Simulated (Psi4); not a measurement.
**NO2 (nitrogen dioxide) at UHF/STO-3G**

What is the vertical doublet–quartet gap of NO2 (nitrogen dioxide) at UHF/STO-3G? 

The results are computed with Psi4 1.11.

4 further runs of the same task are left out: 4 that didn't finish.

## (1) Starting point

NO2: 3 atoms, total charge 0, spin state doublet. As SMILES, `[O]N=O`. Geometry: relaxed at PBE0-D4/def2-TZVP.

Bond lengths: O1–N2 1.183 Å, N2–O3 1.183 Å. Angles: O1–N2–O3 134.8°.

## (2) A single-point energy at UHF/STO-3G

The input, no2.in:

```
memory 2.2 GB

molecule geom {
  0 2
  O      0.209760    -1.082190     0.000620
  N     -0.265470    -0.009110    -0.145890
  O      0.055690     1.091300     0.145270
  symmetry c1
  no_reorient
  no_com
}

set reference uhf
set puream true
set e_convergence 1e-09
set d_convergence 1e-08
set scf_type pk
set maxiter 100

e_tot, wfn = energy("hf/STO-3G", return_wfn=True)
```

Launch:

```sh
psi4 no2.in no2.out -n 1
```

no2.out:

```text
Psi4 1.11 release

   => Loading Basis Set <=

    Name: STO-3G
    Role: ORBITAL
    Keyword: BASIS

         ---------------------------------------------------------
                                   SCF
                              UHF Reference
                        1 Threads,   2098 MiB Core
         ---------------------------------------------------------

  ==> Geometry <==

    Molecular point group: c1
    Full point group: C1

    Geometry (in Angstrom), charge = 0, multiplicity = 2:

       Center              X                  Y                   Z               Mass
    ------------   -----------------  -----------------  -----------------  -----------------
         O            0.209760000000    -1.082190000000     0.000620000000    15.994914619570
         N           -0.265470000000    -0.009110000000    -0.145890000000    14.003074004430
         O            0.055690000000     1.091300000000     0.145270000000    15.994914619570

  Running in c1 symmetry.

  Rotational constants: A =      8.34342  B =      0.44202  C =      0.41978 [cm^-1]
  Rotational constants: A = 250129.38162  B =  13251.45142  C =  12584.73257 [MHz]
  Nuclear repulsion =   65.620562169471697

  Charge       = 0
  Multiplicity = 2
  Electrons    = 23
  Nalpha       = 12
  Nbeta        = 11

  ==> Algorithm <==

  SCF Algorithm Type is PK.
  DIIS enabled.
  MOM disabled.
  Fractional occupation disabled.
  Guess Type is SAD.
  Energy threshold   = 1.00e-09
  Density threshold  = 1.00e-08
  Integral threshold = 1.00e-12

  ==> Primary Basis <==

  Basis Set: STO-3G
    Blend: STO-3G
    Number of shells: 9
    Number of basis functions: 15
    Number of Cartesian functions: 15
    Spherical Harmonics?: true
    Max angular momentum: 1

  ==> Integral Setup <==

  Using in-core PK algorithm.
   Calculation information:
      Number of atoms:                   3
      Number of AO shells:               9
      Number of primitives:             27
      Number of atomic orbitals:        15
      Number of basis functions:        15

      Integral cutoff                 1.00e-12
      Number of threads:                 1

  Performing in-core PK
  Using 14520 doubles for integral storage.
  We computed 987 shell quartets total.
  Whereas there are 1035 unique shell quartets.

  ==> DiskJK: Disk-Based J/K Matrices <==

    J tasked:                  Yes
    K tasked:                  Yes
    wK tasked:                  No
    Memory [MiB]:             1573
    Schwarz Cutoff:          1E-12

  Minimum eigenvalue in the overlap matrix is 2.6876656068E-01.
  Reciprocal condition number of the overlap matrix is 1.4435866945E-01.
    Using symmetric orthogonalization.

  ==> Pre-Iterations <==

  SCF Guess: Superposition of Atomic Densities via on-the-fly atomic UHF (no occupation information).

   -------------------------
    Irrep   Nso     Nmo
   -------------------------
     A         15      15
   -------------------------
    Total      15      15
   -------------------------

  ==> Iterations <==

                        Total Energy        Delta E     RMS |[F,P]|

   @UHF iter SAD:  -200.15653678205206   -2.00157e+02   0.00000e+00
   @UHF iter   1:  -201.13382730392667   -9.77291e-01   3.20639e-02 ADIIS/DIIS
   @UHF iter   2:  -201.23632143530276   -1.02494e-01   1.56179e-02 ADIIS/DIIS
   @UHF iter   3:  -201.26552438341946   -2.92029e-02   2.37960e-03 ADIIS/DIIS
   @UHF iter   4:  -201.26662528321378   -1.10090e-03   4.95923e-04 ADIIS/DIIS
   @UHF iter   5:  -201.26670788023327   -8.25970e-05   1.20202e-04 ADIIS/DIIS
   @UHF iter   6:  -201.26671299814467   -5.11791e-06   2.32455e-05 DIIS
   @UHF iter   7:  -201.26671319319547   -1.95051e-07   7.38207e-06 DIIS
   @UHF iter   8:  -201.26671322227693   -2.90815e-08   3.48885e-06 DIIS
   @UHF iter   9:  -201.26671322627524   -3.99831e-09   1.59461e-06 DIIS
   @UHF iter  10:  -201.26671322752989   -1.25465e-09   4.72103e-07 DIIS
   @UHF iter  11:  -201.26671322766822   -1.38328e-10   2.23827e-07 DIIS
   @UHF iter  12:  -201.26671322770869   -4.04725e-11   9.90878e-08 DIIS
   @UHF iter  13:  -201.26671322771696   -8.27072e-12   4.36831e-08 DIIS
   @UHF iter  14:  -201.26671322771881   -1.84741e-12   2.41353e-08 DIIS
   @UHF iter  15:  -201.26671322771918   -3.69482e-13   2.54243e-08 DIIS
   @UHF iter  16:  -201.26671322771872    4.54747e-13   2.34072e-08 DIIS
   @UHF iter  17:  -201.26671322771745    1.27898e-12   1.53097e-08 DIIS
   @UHF iter  18:  -201.26671322771702    4.26326e-13   1.15786e-08 DIIS
   @UHF iter  19:  -201.26671322771719   -1.70530e-13   1.14364e-08 DIIS
   @UHF iter  20:  -201.26671322771728   -8.52651e-14   1.14590e-08 DIIS
   @UHF iter  21:  -201.26671322771725    2.84217e-14   1.13537e-08 DIIS
   @UHF iter  22:  -201.26671322771702    2.27374e-13   1.13416e-08 DIIS
   @UHF iter  23:  -201.26671322771671    3.12639e-13   1.12573e-08 DIIS
   @UHF iter  24:  -201.26671322771142    5.28644e-12   8.89426e-09 DIIS
  Energy and wave function converged.

  ==> Post-Iterations <==

   @Spin Contamination Metric:   1.075897782E-02
   @S^2 Expected:                7.500000000E-01
   @S^2 Observed:                7.607589778E-01
   @S   Expected:                5.000000000E-01
   @S   Observed:                5.000000000E-01

    Orbital Energies [Eh]
    ---------------------

    Alpha Occupied:

       1A    -20.392623     2A    -20.392611     3A    -15.673231
       4A     -1.608027     5A     -1.413295     6A     -0.863426
       7A     -0.740549     8A     -0.692935     9A     -0.680167
      10A     -0.475811    11A     -0.391702    12A     -0.360377

    Alpha Virtual:

      13A      0.204666    14A      0.665907    15A      0.940132

    Beta Occupied:

       1A    -20.382855     2A    -20.382806     3A    -15.660632
       4A     -1.569017     5A     -1.371283     6A     -0.773926
       7A     -0.673612     8A     -0.635280     9A     -0.616286
      10A     -0.381330    11A     -0.353734

    Beta Virtual:

      12A      0.189593    13A      0.230603    14A      0.691977
      15A      1.008265

    Final Occupation by Irrep:
              A
    DOCC [    11 ]
    SOCC [     1 ]
    NA   [    12 ]
    NB   [    11 ]

  @UHF Final Energy:  -201.26671322771142

   => Energetics <=

    Nuclear Repulsion Energy =             65.6205621694716967
    One-Electron Energy =                -407.2890367788986623
    Two-Electron Energy =                 140.4017613817155734
    Total Energy =                       -201.2667132277114206

  UHF NO Occupations:
  HONO-2 :   10  A 1.9992754
  HONO-1 :   11  A 1.9954894
  HONO-0 :   12  A 1.0000000
  LUNO+0 :   13  A 0.0045106
  LUNO+1 :   14  A 0.0007246
  LUNO+2 :   15  A 0.0001547

Computation Completed

Properties will be evaluated at   0.000000,   0.000000,   0.000000 [a0]

Properties computed using the SCF density matrix

 Multipole Moments:

 ------------------------------------------------------------------------------------
     Multipole            Electronic (a.u.)      Nuclear  (a.u.)        Total (a.u.)
 ------------------------------------------------------------------------------------

 L = 1.  Multiply by 2.5417464519 to convert [e a0] to [Debye]
 Dipole X            :         -0.5850048            0.5013632           -0.0836416
 Dipole Y            :         -0.0201092            0.0172154           -0.0028938
 Dipole Z            :         -0.3216613            0.2756921           -0.0459691
 Magnitude           :                                                    0.0954853

 ------------------------------------------------------------------------------------

	total time  =          1 seconds =       0.02 minutes

    Psi4 run time: 0:00:00.85
```

Run time: 2.3 s. Hardware: 1 thread of Intel Xeon Platinum 8259CL at 2.50GHz (Skylake/Cascade Lake), shared host; peak memory 0.18 GiB.

## (3) The quartet: energy and forces at UHF/STO-3G

The input, calc.inp:

```
memory 2200 mb

molecule mol {
  0 4
  O
  N 1 1.182713
  O 2 1.182717 1 134.7938
  symmetry c1
}

set globals {
  basis         STO-3G
  reference     uhf
  puream        true
  e_convergence 1e-09
  d_convergence 1e-08
  scf_type      pk
  maxiter       100
}

e, wfn = gradient("hf", return_wfn=True)
oeprop(wfn, "DIPOLE", "MAYER_INDICES", "MULLIKEN_CHARGES", title="HF")
```

Launch:

```sh
psi4 -i calc.inp -o calc.out -n 1
```

calc.out:

```text
[...]
  Running in c1 symmetry.
[...]
  Nuclear repulsion =   65.620561215286727
[...]
  Multiplicity = 4
[...]
  Nalpha       = 13
  Nbeta        = 10
[...]
    Number of basis functions: 15
[...]
   @UHF iter   1:  -201.14163431858194   -9.85098e-01   1.87823e-02 DIIS/ADIIS
[...]
   @UHF iter  13:  -201.21727679065953   -6.25278e-13   9.27034e-09 DIIS
[...]
   @S^2 Observed:                3.759660942E+00
[...]
    Orbital Energies [Eh]
    ---------------------
    Alpha Occupied:
       1A    -20.459280     2A    -20.459246     3A    -15.507267
       4A     -1.634538     5A     -1.464697     6A     -0.901622
       7A     -0.770958     8A     -0.770006     9A     -0.714041
      10A     -0.581758    11A     -0.565757    12A     -0.371550
      13A     -0.275699
    Alpha Virtual:
      14A      0.630935    15A      0.962892
    Beta Occupied:
[...]
  @UHF Final Energy:  -201.21727679065953
   => Energetics <=
    Nuclear Repulsion Energy =             65.6205612152867275
    One-Electron Energy =                -407.2144377476950581
    Two-Electron Energy =                 140.3765997417488052
    Total Energy =                       -201.2172767906595254
  UHF NO Occupations:
  HONO-2 :   11  A 1.0000000
  HONO-1 :   12  A 1.0000000
[...]
  -Total Gradient:
     Atom            X                  Y                   Z
    ------   -----------------  -----------------  -----------------
       1       -0.033637017952    -0.330190928767    -0.000000000000
       2        0.291650111446     0.121427782676     0.000000000000
       3       -0.258013093495     0.208763146091     0.000000000000
[...]
 Multipole Moments:
 ------------------------------------------------------------------------------------
     Multipole            Electronic (a.u.)      Nuclear  (a.u.)        Total (a.u.)
 ------------------------------------------------------------------------------------
 L = 1.  Multiply by 2.5417464519 to convert [e a0] to [Debye]
 Dipole X            :          0.1810346            0.0020756            0.1831102
 Dipole Y            :          0.0753656            0.0008641            0.0762297
 Dipole Z            :          0.0000000            0.0000000            0.0000000
 Magnitude           :                                                    0.1983440
[...]
  Mulliken Charges: (a.u.)
   Center  Symbol    Alpha    Beta     Spin     Total
       1     O     4.53864  3.45599  1.08265  0.00536
       2     N     3.92271  3.08801  0.83470 -0.01072
       3     O     4.53864  3.45599  1.08265  0.00536
   Total alpha = 13.00000, Total beta = 10.00000, Total charge =  0.00000
  Mayer Bond Indices:
  Total Bond Index:
  Irrep: 1 Size: 3 x 3
[...]
```

Run time: 2.2 s. Hardware: 1 thread of Intel Xeon Platinum 8259CL at 2.50GHz (Skylake/Cascade Lake), shared host; peak memory 0.18 GiB.

## (4) Summary of results

Level: UHF/STO-3G.

| quantity | value |
| --- | --- |
| doublet: total energy | -201.26671 Eh |
| doublet: dipole moment | 0.24 D |
| doublet: HOMO energy (highest over α and β) | -9.63 eV |
| doublet: LUMO energy (lowest over α and β) | 5.16 eV |
| doublet: ⟨S²⟩ | 0.761 |
| quartet: total energy | -201.21728 Eh |
| quartet: dipole moment | 0.50 D |
| quartet: HOMO energy (highest over α and β) | -7.50 eV |
| quartet: LUMO energy (lowest over α and β) | 4.90 eV |
| quartet: ⟨S²⟩ | 3.760 |
| quartet: largest force on an atom | 17.067 eV/Å |
| vertical energy of the quartet above the doublet | 1.345 eV |

At this shape the quartet lies 1.35 eV (130 kJ/mol) above the doublet. In a minimal basis such a difference can be off by several eV, whatever the method.
